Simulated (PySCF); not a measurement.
**BH3 (SMILES [H]B([H])[H]) at CCSDT(Q)/6-31G**

What is the energy change on altering one bond length of BH3 at CCSDT(Q)/6-31G? 

Program for the calculation: PySCF 2.14.0.

12 further runs of the same task are left out: 1 that didn't finish, 11 set aside as unsound or not needed.

### Step 1. The structure to begin with

BH3 has 4 atoms, charge 0, and is taken as a singlet. SMILES: `[H]B([H])[H]`. The shape is that of a GFN2-xTB optimisation.

Bond lengths: B1–H2 1.164 Å, B1–H3 1.165 Å, B1–H4 1.165 Å. Angles: H2–B1–H3 120.0°, H2–B1–H4 120.0°, H3–B1–H4 120.0°.

### Step 2. The energy at CCSDT(Q)/6-31G

File calc.py:

```python
from pyscf import gto, scf, cc

system = gto.M(
    atom='''
B      0.000113     0.000057    -0.002646
H      2.199396    -0.057296     0.028875
H     -1.049441     1.933965    -0.035243
H     -1.150087    -1.876725     0.009014
''',
    max_memory=1860,
    basis='6-31g',
    unit='bohr',
    verbose=4,
)

hf = scf.RHF(system)
hf.conv_tol = 1e-10
hf.kernel()
if not hf.converged:
    hf = hf.newton().run(hf.mo_coeff, hf.mo_occ)

mycc = cc.CCSDT(hf, frozen=1)
mycc.kernel()
e_bracket, e_q = mycc.ccsdt_q()
energy = mycc.e_tot + e_q
print('E(%s) = %.9f' % ('CCSDT(Q)', energy))
```

On the command line:

```console
$ OMP_NUM_THREADS=1 python calc.py
```

Standard output:

```text
PySCF version 2.14.0

[INPUT] num. atoms = 4
[INPUT] num. electrons = 8
[INPUT] charge = 0
[INPUT] spin (= nelec alpha-beta = 2S) = 0
[INPUT] symmetry False subgroup None
[INPUT] Mole.unit = bohr
[INPUT] Symbol           X                Y                Z      unit          X                Y                Z       unit  Magmom
[INPUT]  1 B      0.000059797025   0.000030163101  -0.001400202900 AA    0.000113000000   0.000057000000  -0.002646000000 Bohr   0.0
[INPUT]  2 H      1.163870240989  -0.030319737477   0.015279991965 AA    2.199396000000  -0.057296000000   0.028875000000 Bohr   0.0
[INPUT]  3 H     -0.555340261405   1.023410204717  -0.018649792444 AA   -1.049441000000   1.933965000000  -0.035243000000 Bohr   0.0
[INPUT]  4 H     -0.608599830975  -0.993120101164   0.004770003379 AA   -1.150087000000  -1.876725000000   0.009014000000 Bohr   0.0

nuclear repulsion = 7.60308074838006
number of shells = 11
number of NR pGTOs = 34
number of NR cGTOs = 15
basis = 6-31g
ecp = {}

******** <class 'pyscf.scf.hf.RHF'> ********
method = RHF
initial guess = minao
damping factor = 0
level_shift factor = 0
DIIS = <class 'pyscf.scf.diis.CDIIS'>
diis_start_cycle = 1
diis_space = 8
diis_damp = 0
SCF conv_tol = 1e-10
SCF conv_tol_grad = None
SCF max_cycles = 50
direct_scf = True
direct_scf_tol = 1e-13
Set gradient conv threshold to 1e-05
Initial guess from minao.
init E= -26.1354807490918
  HOMO = -0.384772098962881  LUMO = -0.0132066145056846  gap/eV = 10.11081
cycle= 1 E= -26.3636155136479  delta_E= -0.228  |g|= 0.159  |ddm|=  1.3
  HOMO = -0.512691269568867  LUMO = 0.0688766221007164  gap/eV = 15.82527
cycle= 2 E= -26.3753736610115  delta_E= -0.0118  |g|= 0.0376  |ddm|= 0.204
  HOMO = -0.496459218156871  LUMO = 0.0904124372555504  gap/eV = 15.96959
cycle= 3 E= -26.3760647570321  delta_E= -0.000691  |g|= 0.00691  |ddm|= 0.0536
  HOMO = -0.500049518534346  LUMO = 0.0870293560636313  gap/eV = 15.97523
cycle= 4 E= -26.3760940005014  delta_E= -2.92e-05  |g|= 0.000694  |ddm|= 0.0144
  HOMO = -0.500116283742491  LUMO = 0.0870184209564031  gap/eV = 15.97675
cycle= 5 E= -26.3760943362011  delta_E= -3.36e-07  |g|= 7.41e-05  |ddm|= 0.00245
  HOMO = -0.500107774884378  LUMO = 0.0870386481215581  gap/eV = 15.97707
cycle= 6 E= -26.3760943405621  delta_E= -4.36e-09  |g|= 6.28e-06  |ddm|= 0.00041
  HOMO = -0.500105530716247  LUMO = 0.0870389499854574  gap/eV = 15.97702
cycle= 7 E= -26.37609434059  delta_E= -2.8e-11  |g|= 3.08e-07  |ddm|= 3.39e-05
  HOMO = -0.500105682490349  LUMO = 0.087038953661206  gap/eV = 15.97702
Extra cycle  E= -26.3760943405901  delta_E= -7.82e-14  |g|= 6.64e-08  |ddm|= 1.04e-06
converged SCF energy = -26.3760943405901

******** <class 'pyscf.cc.rccsdt.RCCSDT'> ********
RCCSDT nocc = 3, nmo = 14
Allocating only the i<=j<=k part of the T3 amplitude in memory
frozen orbitals 1
max_cycle = 50
conv_tol = 1e-07
conv_tol_normt = 1e-06
diis with the T3 amplitude
diis_space = 6
diis_start_cycle = 0
diis_start_energy_diff = 1e+09
einsum_backend: numpy
_make_eris_incore_RCCSDT
blksize  3    blksize_oovv  3    blksize_oooo  3    blksize_vvvv  1

WARN: A large `blksize` is being used, which may cause large memory consumption
      for storing contraction intermediates. If memory is sufficient, consider using
      `pyscf.cc.rccsdt_highm.RCCSDT` instead.

WARN: A large `blksize_oovv` is being used, which may cause large memory consumption
      for storing contraction intermediates. If memory is sufficient, consider using
      `pyscf.cc.rccsdt_highm.RCCSDT` instead.

WARN: A large `blksize_oooo` is being used, which may cause large memory consumption
      for storing contraction intermediates. If memory is sufficient, consider using
      `pyscf.cc.rccsdt_highm.RCCSDT` instead.

Approximate memory usage estimate
    T3 memory                 104 KB
    R3 memory                 104 KB
    Symmetrized T3 memory     125 KB
    ERIs memory               300 KB
    T1-ERIs memory            300 KB
    Intermediates memory      300 KB
    Block workspace           562 KB
    T3 einsum buffer          562 KB
Init t2, MP2 energy = -26.430308604618  E_corr(MP2) -0.054214264028
Init E_corr(RCCSDT) = -0.0542142640279087
cycle =  1  E_corr(RCCSDT) = -0.066087661871  dE = -1.187339784342e-02  norm(d tamps) = 3.65195288e-02
cycle =  2  E_corr(RCCSDT) = -0.069593208665  dE = -3.505546793831e-03  norm(d tamps) = 1.30680918e-02
cycle =  3  E_corr(RCCSDT) = -0.071553548811  dE = -1.960340145894e-03  norm(d tamps) = 5.55436074e-03
cycle =  4  E_corr(RCCSDT) = -0.071542601492  dE =  1.094731953194e-05  norm(d tamps) = 1.15722726e-03
cycle =  5  E_corr(RCCSDT) = -0.071535782034  dE =  6.819457294180e-06  norm(d tamps) = 2.37463369e-04
cycle =  6  E_corr(RCCSDT) = -0.071536958526  dE = -1.176491708638e-06  norm(d tamps) = 4.58750210e-05
cycle =  7  E_corr(RCCSDT) = -0.071536758466  dE =  2.000598235824e-07  norm(d tamps) = 1.30066550e-05
cycle =  8  E_corr(RCCSDT) = -0.071536774674  dE = -1.620835930749e-08  norm(d tamps) = 2.48020345e-06
cycle =  9  E_corr(RCCSDT) = -0.071536764700  dE =  9.974039011373e-09  norm(d tamps) = 7.28987757e-07
RCCSDT converged
E(RCCSDT) = -26.44763110529054   E_corr = -0.0715367647004343
E_corr(same-spin) = -0.00572161652958756
E_corr(oppo-spin) = -0.0658151481708467
_make_eris_incore_RCCSDT
[Q] correction = -2.161587234553e-06    (Q) correction = -1.563696174439e-05
E(CCSDT(Q)) = -26.447646742
```

It took 0.87 s on 1 thread of Arm Neoverse V1, shared host; peak memory 0.1 GiB.

### Step 3. The distorted shape at the same level

File input.py:

```python
from pyscf import gto, scf, cc

mol = gto.Mole()
mol.atom = '''
B      1.889295    -3.480951     0.056030
H      4.088577    -3.538304     0.087551
H     -1.049441     1.933965    -0.035243
H      0.739095    -5.357733     0.067690
'''
mol.charge = 0
mol.verbose = 3
mol.unit = 'bohr'
mol.basis = '6-31g'
mol.max_memory = 1860
mol.build()

mf = scf.RHF(mol)
mf.conv_tol = 1e-10
mf.kernel()
if not mf.converged:
    mf = mf.newton().run(mf.mo_coeff, mf.mo_occ)

mycc = cc.CCSDT(mf, frozen=1)
mycc.kernel()
e_bracket, e_q = mycc.ccsdt_q()
energy = mycc.e_tot + e_q
print('Final energy', energy)
```

On the command line:

```console
$ OMP_NUM_THREADS=1 python input.py
```

Standard output:

```text
converged SCF energy = -26.121841724766
_make_eris_incore_RCCSDT

WARN: A large `blksize` is being used, which may cause large memory consumption
      for storing contraction intermediates. If memory is sufficient, consider using
      `pyscf.cc.rccsdt_highm.RCCSDT` instead.

WARN: A large `blksize_oovv` is being used, which may cause large memory consumption
      for storing contraction intermediates. If memory is sufficient, consider using
      `pyscf.cc.rccsdt_highm.RCCSDT` instead.

WARN: A large `blksize_oooo` is being used, which may cause large memory consumption
      for storing contraction intermediates. If memory is sufficient, consider using
      `pyscf.cc.rccsdt_highm.RCCSDT` instead.

RCCSDT converged
E(RCCSDT) = -26.29317893611458   E_corr = -0.171337211348619
E_corr(same-spin) = -0.00490208604607589
E_corr(oppo-spin) = -0.166435125302543
_make_eris_incore_RCCSDT
Final energy -26.293310576535934
```

Wall time 1.1 s (1 thread of Arm Neoverse V1, shared host); peak memory 0.1 GiB.

### Step 4. What came out

Level: CCSDT(Q)/6-31G, 1 core orbital frozen.

```
                                                         quantity         value
                                        first shape: total energy  -26.44765 Eh
                first shape: dipole moment (Hartree–Fock density)        0.01 D
                 first shape: HOMO energy (Hartree–Fock orbitals)     -13.61 eV
                 first shape: LUMO energy (Hartree–Fock orbitals)       2.37 eV
               first shape: HOMO–LUMO gap (Hartree–Fock orbitals)      15.98 eV
          first shape: correlation energy (1 core orbital frozen)     -71.6 mEh
                                       first shape: T1 diagnostic         0.003
                                    distorted shape: total energy  -26.29331 Eh
            distorted shape: dipole moment (Hartree–Fock density)        4.08 D
             distorted shape: HOMO energy (Hartree–Fock orbitals)      -7.28 eV
             distorted shape: LUMO energy (Hartree–Fock orbitals)      -0.60 eV
           distorted shape: HOMO–LUMO gap (Hartree–Fock orbitals)       6.68 eV
      distorted shape: correlation energy (1 core orbital frozen)    -171.5 mEh
                                   distorted shape: T1 diagnostic         0.082
energy change with the B1–H3 bond stretched from 1.165 to 3.261 Å      4.200 eV
```

In words: With the B1–H3 bond stretched from 1.165 to 3.261 Å the energy rises by 4.20 eV (405 kJ/mol). The first shape isn't relaxed at this level, so the change isn't measured from a minimum. The T1 diagnostic (distorted shape) of 0.082 is above the customary mark for such species, so a single reference may not serve. Mulliken charges (distorted shape) of the mean-field density run from -0.24 on H3 to +0.29 on B1; they depend strongly on the basis.
